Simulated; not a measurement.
Consider the cohesive energy of Zn (hcp, P6₃/mmc) (energy to part it into free atoms). Reaction: Zn (hcp) → Zn (atom). The value is per atom of the solid.

Zn (hcp, P6₃/mmc), 2 atoms in the cell, k-point mesh 30×30×12 on the run's own vectors.
```cif
data_Zn2
_chemical_formula_sum 'Zn2'
_space_group_name_H-M_alt 'P63/mmc'
_space_group_IT_number 194
_space_group_name_Hall '-P 6c 2c'
_cell_length_a 2.64619
_cell_length_b 2.64619
_cell_length_c 5.02784
_cell_angle_alpha 90.000
_cell_angle_beta 90.000
_cell_angle_gamma 120.000
loop_
_atom_site_label
_atom_site_type_symbol
_atom_site_symmetry_multiplicity
_atom_site_Wyckoff_symbol
_atom_site_fract_x
_atom_site_fract_y
_atom_site_fract_z
_atom_site_occupancy
Zn1 Zn 2 d 0.66667 0.33333 0.25000 1
```

An isolated Zn atom (singlet) in a box of 11 × 11 × 12 Å.

Computed with an electronic-structure code (plane waves, PAW), its PAW set soft_1, cutoff 500 eV. The structures are at rest with PBE; other levels are single points on them. Neutral cells; Fermi-Dirac smearing of at most 0.10 eV in the solids, energies taken to zero width. The lattices are those relaxed with PBE, so at other levels the solids can be strained. A dispersion term (D3(BJ), or D4 for r2SCAN) was computed beside these levels and is taken off wherever the name lacks it. Nuclei at rest; no vibrational terms.

### Question
What value does r2SCAN give?

### Answer
1.46 eV/atom, for Zn (hcp) → Zn (atom).

The program is a code for electronic structure.
